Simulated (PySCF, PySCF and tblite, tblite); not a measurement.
# C₃H₇F: conformers and averaged spectra, part 2 of 2

PySCF and tblite. Atoms count from 0. The steps go on from the part before.

### Step 8. Single-point energy, conformer 2: PBE0/def2-TZVP

What the job is given:

```
{"job": {"xc": "PBE0", "basis": "def2-TZVP", "kind": "sp"}, "charge": 0, "multiplicity": 1}
C     -1.275681     0.101193    -0.257856
C      0.061538    -0.592645    -0.058196
C      1.169743     0.375476     0.284090
F      2.352570    -0.294827     0.473574
H     -2.065553    -0.621601    -0.507793
H     -1.593398     0.636298     0.651409
H     -1.231165     0.837686    -1.076310
H      0.350904    -1.144559    -0.967732
H     -0.006957    -1.339464     0.750104
H      1.311517     1.113028    -0.526364
H      0.931909     0.932086     1.209111
```

The program printed:

```text
coarse grid: 8688 points
cycle   1  E = -218.1754389460  dE =  1.752e-01  |g| = 4.907e-01  |ddm| = 2.148e+00
cycle   2  E = -218.1492014677  dE =  2.624e-02  |g| = 6.637e-01  |ddm| = 1.043e+00
cycle   3  E = -218.2196081823  dE = -7.041e-02  |g| = 5.759e-02  |ddm| = 6.537e-01
cycle   4  E = -218.2200504514  dE = -4.423e-04  |g| = 2.968e-02  |ddm| = 4.705e-02
cycle   5  E = -218.2202421590  dE = -1.917e-04  |g| = 3.521e-03  |ddm| = 2.133e-02
cycle   6  E = -218.2202445786  dE = -2.420e-06  |g| = 9.049e-04  |ddm| = 2.465e-03
final grid: 82832 points
cycle   7  E = -218.2168484523  dE = -5.438e-05  |g| = 6.795e-03  |ddm| = 4.005e-02
cycle   8  E = -218.2168430063  dE =  5.446e-06  |g| = 8.558e-03  |ddm| = 9.517e-03
cycle   9  E = -218.2168590109  dE = -1.600e-05  |g| = 9.485e-04  |ddm| = 5.280e-03
cycle  10  E = -218.2168591335  dE = -1.227e-07  |g| = 2.855e-04  |ddm| = 1.070e-03
cycle  11  E = -218.2168591464  dE = -1.281e-08  |g| = 3.999e-05  |ddm| = 2.324e-04
cycle  12  E = -218.2168591467  dE = -3.188e-10  |g| = 1.545e-05  |ddm| = 3.685e-05
converged SCF energy = -218.2168591467
```

Run time: 3.5 s. Hardware: 1 thread of Arm Neoverse V2, shared host; peak memory 0.7 GiB.

In short: HOMO -9.19 eV, LUMO 1.16 eV; dipole 1.84 D.

### Step 9. Couplings, conformer 1: B3LYP/pcJ-1+pcSseg-1

What the job is given:

```
{"job": {"xc": "B3LYP", "basis": {"default": "pcSseg-1", "H": "pcJ-1", "F": "pcJ-1"}, "nuclei": ["H", "F", "P", "Si", "B"], "kind": "j"}, "charge": 0, "multiplicity": 1}
C      1.194903    -0.476029     0.088483
C      0.136529     0.599574    -0.093412
C     -1.272677     0.055237    -0.084709
F     -1.537496    -0.574827     1.109819
H      1.162535    -1.212121    -0.731116
H      2.206814    -0.045690     0.112850
H      1.032975    -1.019519     1.030817
H      0.285073     1.136384    -1.046256
H      0.222871     1.356470     0.704657
H     -2.011325     0.864318    -0.219958
H     -1.414777    -0.681126    -0.897140
```

The program printed:

```text
coarse grid: 8688 points
cycle   1  E = -218.2871811851  dE =  1.437e-01  |g| = 5.314e-01  |ddm| = 2.276e+00
cycle   2  E = -218.2456506348  dE =  4.153e-02  |g| = 7.556e-01  |ddm| = 9.044e-01
cycle   3  E = -218.3401282037  dE = -9.448e-02  |g| = 5.963e-02  |ddm| = 5.344e-01
cycle   4  E = -218.3405918282  dE = -4.636e-04  |g| = 3.209e-02  |ddm| = 5.338e-02
cycle   5  E = -218.3408090880  dE = -2.173e-04  |g| = 4.197e-03  |ddm| = 2.420e-02
cycle   6  E = -218.3408125798  dE = -3.492e-06  |g| = 8.333e-04  |ddm| = 3.191e-03
final grid: 82832 points
cycle   7  E = -218.3753771782  dE = -5.749e-05  |g| = 6.443e-03  |ddm| = 1.418e-02
cycle   8  E = -218.3753692534  dE =  7.925e-06  |g| = 9.200e-03  |ddm| = 1.001e-02
cycle   9  E = -218.3753857358  dE = -1.648e-05  |g| = 6.647e-04  |ddm| = 5.823e-03
cycle  10  E = -218.3753857960  dE = -6.017e-08  |g| = 2.748e-04  |ddm| = 6.197e-04
cycle  11  E = -218.3753858099  dE = -1.394e-08  |g| = 2.799e-05  |ddm| = 1.815e-04
cycle  12  E = -218.3753858101  dE = -1.487e-10  |g| = 9.575e-06  |ddm| = 2.675e-05
converged SCF energy = -218.3753858101

Indirect spin-spin couplings (Hz)
  i      j    bonds     total        FC       PSO       DSO        SD
  3 F    5 H    4      1.517     1.870     1.108    -1.310    -0.152
  3 F    6 H    4      0.446     0.625    -0.940     0.905    -0.144
  3 F    7 H    3     44.469    46.199     0.535    -2.131    -0.134
  3 F    8 H    3     10.501     8.940     2.197    -0.318    -0.319
  3 F    9 H    2     54.019    48.506    10.165    -1.388    -3.264
  3 F   10 H    2     55.371    49.648    10.310    -1.313    -3.273
  4 H    5 H    2    -14.325   -14.170     2.434    -2.589         -
  4 H    6 H    2    -14.091   -13.964     2.276    -2.403         -
  4 H    7 H    3      4.297     4.434     0.443    -0.580         -
  4 H    8 H    3     15.979    16.405     2.418    -2.843         -
  4 H    9 H    4     -0.599    -0.318     1.338    -1.619         -
  5 H    6 H    2    -14.364   -14.206     2.403    -2.561         -
  5 H    7 H    3      3.943     4.101     0.501    -0.660         -
  5 H    8 H    3      3.758     3.882     0.358    -0.482         -
  5 H    9 H    4      1.438     1.680     1.518    -1.760         -
  5 H   10 H    4     -0.572    -0.330     1.331    -1.572         -
  6 H    7 H    3     16.878    17.308     2.420    -2.851         -
  6 H    8 H    3      3.887     4.028     0.410    -0.551         -
  6 H    9 H    4     -0.897    -0.582     1.527    -1.842         -
  6 H   10 H    4     -0.444    -0.269     0.474    -0.649         -
  7 H    8 H    2    -16.071   -16.028     2.011    -2.054         -
  7 H    9 H    3      1.772     1.849     0.206    -0.283         -
  7 H   10 H    3      1.711     1.795     0.333    -0.417         -
  8 H    9 H    3      4.883     4.984     0.209    -0.311         -
  8 H   10 H    3     13.946    14.432     2.411    -2.897         -
  9 H   10 H    2    -10.515   -10.294     1.890    -2.112         -
```

It took 7 s on 1 thread of Arm Neoverse V2, shared host; peak memory 0.67 GiB.

Key values: HOMO -8.98 eV, LUMO 1.17 eV; dipole 1.79 D.

### Step 10. Couplings, conformer 2: B3LYP/pcJ-1+pcSseg-1

What the job is given:

```
{"job": {"xc": "B3LYP", "basis": {"default": "pcSseg-1", "H": "pcJ-1", "F": "pcJ-1"}, "nuclei": ["H", "F", "P", "Si", "B"], "kind": "j"}, "charge": 0, "multiplicity": 1}
C     -1.275681     0.101193    -0.257856
C      0.061538    -0.592645    -0.058196
C      1.169743     0.375476     0.284090
F      2.352570    -0.294827     0.473574
H     -2.065553    -0.621601    -0.507793
H     -1.593398     0.636298     0.651409
H     -1.231165     0.837686    -1.076310
H      0.350904    -1.144559    -0.967732
H     -0.006957    -1.339464     0.750104
H      1.311517     1.113028    -0.526364
H      0.931909     0.932086     1.209111
```

The program printed:

```text
coarse grid: 8688 points
cycle   1  E = -218.2887498386  dE =  1.451e-01  |g| = 5.225e-01  |ddm| = 2.278e+00
cycle   2  E = -218.2548573557  dE =  3.389e-02  |g| = 7.226e-01  |ddm| = 8.871e-01
cycle   3  E = -218.3393084334  dE = -8.445e-02  |g| = 5.796e-02  |ddm| = 5.103e-01
cycle   4  E = -218.3397421727  dE = -4.337e-04  |g| = 3.188e-02  |ddm| = 5.204e-02
cycle   5  E = -218.3399601905  dE = -2.180e-04  |g| = 3.673e-03  |ddm| = 2.472e-02
cycle   6  E = -218.3399626591  dE = -2.469e-06  |g| = 1.316e-03  |ddm| = 2.998e-03
final grid: 82832 points
cycle   7  E = -218.3746524692  dE = -5.699e-05  |g| = 6.303e-03  |ddm| = 1.451e-02
cycle   8  E = -218.3746445721  dE =  7.897e-06  |g| = 9.097e-03  |ddm| = 1.016e-02
cycle   9  E = -218.3746605485  dE = -1.598e-05  |g| = 6.546e-04  |ddm| = 6.030e-03
cycle  10  E = -218.3746606066  dE = -5.811e-08  |g| = 2.692e-04  |ddm| = 6.084e-04
cycle  11  E = -218.3746606201  dE = -1.350e-08  |g| = 2.923e-05  |ddm| = 1.711e-04
cycle  12  E = -218.3746606202  dE = -1.731e-10  |g| = 1.024e-05  |ddm| = 2.978e-05
converged SCF energy = -218.3746606202

Indirect spin-spin couplings (Hz)
  i      j    bonds     total        FC       PSO       DSO        SD
  3 F    4 H    4      5.080     5.221     1.045    -1.311     0.126
  3 F    5 H    4     -2.157    -1.727     0.635    -1.123     0.059
  3 F    6 H    4     -2.208    -1.770     0.628    -1.136     0.069
  3 F    7 H    3      7.565     6.747     1.461    -0.248    -0.395
  3 F    8 H    3      8.665     7.869     1.422    -0.211    -0.415
  3 F    9 H    2     54.024    48.206    10.428    -1.404    -3.206
  3 F   10 H    2     53.978    48.197    10.394    -1.398    -3.215
  4 H    5 H    2    -14.899   -14.735     2.454    -2.618         -
  4 H    6 H    2    -14.919   -14.756     2.453    -2.617         -
  4 H    7 H    3      4.249     4.392     0.418    -0.562         -
  4 H    8 H    3      4.231     4.375     0.425    -0.569         -
  4 H    9 H    4     -0.760    -0.530     1.292    -1.522         -
  4 H   10 H    4     -0.740    -0.509     1.295    -1.525         -
  5 H    6 H    2    -13.669   -13.521     2.386    -2.534         -
  5 H    7 H    3     16.949    17.371     2.433    -2.856         -
  5 H    8 H    3      4.171     4.313     0.458    -0.600         -
  5 H    9 H    4     -0.357    -0.222     0.466    -0.601         -
  6 H    7 H    3      4.100     4.244     0.469    -0.613         -
  6 H    8 H    3     17.066    17.488     2.432    -2.855         -
  6 H   10 H    4     -0.350    -0.222     0.426    -0.553         -
  7 H    8 H    2    -14.068   -14.040     1.937    -1.965         -
  7 H    9 H    3      5.704     5.812     0.296    -0.404         -
  7 H   10 H    3     13.642    14.124     2.426    -2.908         -
  8 H    9 H    3     13.497    13.980     2.428    -2.910         -
  8 H   10 H    3      5.412     5.526     0.328    -0.442         -
  9 H   10 H    2    -10.183    -9.988     1.808    -2.003         -
```

It took 7 s on 1 thread of Arm Neoverse V2, shared host; peak memory 0.67 GiB.

In short: HOMO -8.97 eV, LUMO 1.05 eV; dipole 1.88 D.

### Step 11. Averages: properties at PBE0/pcSseg-2

What the job is given:

```
{"job": {"study": "conf", "smiles": "CCCF", "search": {"seed": 4433, "n_embed": 90, "ff_keep": 14, "window": 4.0, "nmax": 7, "temps": [200, 250, 298.15, 350, 400], "t_ref": 298.15, "order": 0.0005, "geom": true}, "level": {"nmr": {"xc": "PBE0", "basis": "pcSseg-2"}, "sp": {"xc": "PBE0", "basis": "def2-TZVP"}, "j": {"xc": "B3LYP", "basis": {"default": "pcSseg-1", "H": "pcJ-1", "F": "pcJ-1"}, "nuclei": ["H", "F", "P", "Si", "B"], "top": 4}}, "kind": "conf"}, "charge": 0, "multiplicity": 1}
C      1.194903    -0.476029     0.088483
C      0.136529     0.599574    -0.093412
C     -1.272677     0.055237    -0.084709
F     -1.537496    -0.574827     1.109819
H      1.162535    -1.212121    -0.731116
H      2.206814    -0.045690     0.112850
H      1.032975    -1.019519     1.030817
H      0.285073     1.136384    -1.046256
H      0.222871     1.356470     0.704657
H     -2.011325     0.864318    -0.219958
H     -1.414777    -0.681126    -0.897140
```

The program printed:

```text
conformer  sym    E(xTB)   E(DFT)   G(298.15 K)  weight  dipole/D
    1     C1      0.279    0.000    0.000   0.7204    1.743
    2     Cs      0.000    0.196    0.561   0.2796    1.840

mean shielding (ppm) by class
class atoms           200 K      250 K   298.15 K      350 K      400 K
  0 C  0            172.721     172.77    172.803    172.829    172.848
  1 C  1            155.627    155.641     155.65    155.657    155.663
  2 C  2             95.901     95.878     95.862      95.85     95.841
  3 F  3            418.323    418.112    417.969    417.858    417.778
  4 H  4,5,6         30.259     30.263     30.266     30.268      30.27
  5 H  7,8           29.647     29.644     29.642     29.641      29.64
  6 H  9,10          26.943     26.946     26.948     26.949      26.95
```

It took 52 s on 1 thread of Arm Neoverse V2, shared host. This counts the runs that the step sums up.

The search (ETKDG and KDG, MMFF94s, GFN2-xTB) embedded 90 structures, kept 2 distinct ones after the force field and 2 after xTB; 2 were carried on (window 4.0 kcal/mol at the search's own energies). Energies: PBE0/def2-TZVP with D3(BJ).

The conformers at 298 K:

| no. | group | mirror pair | ΔE xTB | ΔE DFT | ΔG | weight (%) | μ (D) | C0–C1–C2–F3 (°) | A, B, C (GHz) |
| --- | --- | --- | --- | --- | --- | --- | --- | --- | --- |
| 1 | C1 | yes | 0.28 | 0.00 | 0.00 | 72.0 | 1.74 | 60 | 14.56, 5.16, 4.33 |
| 2 | Cs | no | 0.00 | 0.20 | 0.56 | 28.0 | 1.84 | 179 | 27.37, 3.77, 3.53 |

Energies in kcal/mol. ΔG holds xTB vibrations and rotation, symmetry numbers and mirror pairs.

Weights (%) by temperature:

| no. | 200 K | 250 K | 298 K | 350 K | 400 K |
| --- | --- | --- | --- | --- | --- |
| 1 | 75.1 | 73.3 | 72.0 | 71.1 | 70.4 |
| 2 | 24.9 | 26.7 | 28.0 | 28.9 | 29.6 |

Other ways of weighting, at the same temperature:

| scheme | 1 | 2 | mean μ (D) |
| --- | --- | --- | --- |
| DFT free energy | 72 | 28 | 1.77 |
| DFT energy, symmetry counted | 74 | 26 | 1.77 |
| DFT energy alone | 58 | 42 | 1.78 |
| xTB energy, symmetry counted | 56 | 44 | 1.79 |
| xTB free energy | 54 | 46 | 1.79 |
| lowest conformer only | 100 | 0 | 1.74 |
| equal weights | 50 | 50 | 1.79 |
| conformers found from three starts alone | 100 | 0 | 1.74 |

Shifts against references run at the same level (13C TMS 184.1, 19F CFCl3 175.8, 1H TMS 31.25 ppm of shielding), by class of atoms, at 298 K:

| atoms | environment | no. 1 | no. 2 | average |
| --- | --- | --- | --- | --- |
| C2 | sp3 CH2 bonded to F | 87.9 | 89.2 | 88.3 |
| C1 | sp3 CH2 | 28.7 | 27.9 | 28.5 |
| C0 | methyl carbon | 12.1 | 9.4 | 11.3 |
| H9, H10 | hydrogen on an sp3 CH2 bonded to F | 4.34 | 4.18 | 4.30 |
| H7, H8 | hydrogen on an sp3 CH2 | 1.56 | 1.70 | 1.60 |
| H4, H5, H6 | hydrogen on a methyl carbon | 1.04 | 0.82 | 0.98 |
| F3 | fluorine on an sp3 carbon | -245.4 | -233.9 | -242.2 |

Couplings (Hz, B3LYP/pcJ-1+pcSseg-1; one pair named for each class), from conformers that hold 100 % of the weight:

| pair | bonds | no. 1 | no. 2 | average |
| --- | --- | --- | --- | --- |
| F3–H9 | 2 | 54.7 | 54.0 | 54.5 |
| H7–H8 | 2 | -16.1 | -14.1 | -15.5 |
| H4–H5 | 2 | -14.3 | -14.5 | -14.3 |
| H9–H10 | 2 | -10.5 | -10.2 | -10.4 |
| F3–H7 | 3 | 27.5 | 8.1 | 22.1 |
| H4–H7 | 3 | 8.1 | 8.5 | 8.2 |
| H7–H9 | 3 | 7.9 | 5.6 | 7.2 |
| H7–H10 | 3 | 3.3 | 13.6 | 6.2 |
| F3–H4 | 4 | 0.7 | 0.2 | 0.5 |

Effective distances for nuclear Overhauser effects, ⟨r⁻⁶⟩^(−1/6) over all pairs of two classes (Å): H7···H9 2.59; H4···H7 2.64; H4···H9 3.14.

### Step 12. Summary of results

What follows sums up all 2 parts.

| quantity | value |
| --- | --- |
| conformers | 2; the first in weight is no. 1 (C1), 72 % at 298 K |
| root-mean-square dipole | 1.77 D |
| averaged 13C shifts (PBE0/pcSseg-2) | 88.3, 28.5, 11.3 ppm |
| averaged 1H shifts (PBE0/pcSseg-2) | 4.30, 1.60, 0.98 ppm |
| averaged 19F shifts (PBE0/pcSseg-2) | -242.2 ppm |

In words: Conformer 1 leads with 72 % at 298 K, and its share goes from 75 % at 200 K to 70 % at 400 K. xTB puts no. 2 lowest, DFT no. 1. Among conformers over 5 %, C0 differs by 2.7 ppm, while the average moves by 0.1 ppm from 200 to 400 K. Among vicinal couplings, F3–H7 differs most between the conformers listed (27.5 for no. 1, 8.1 for no. 2; average 22.1 Hz).
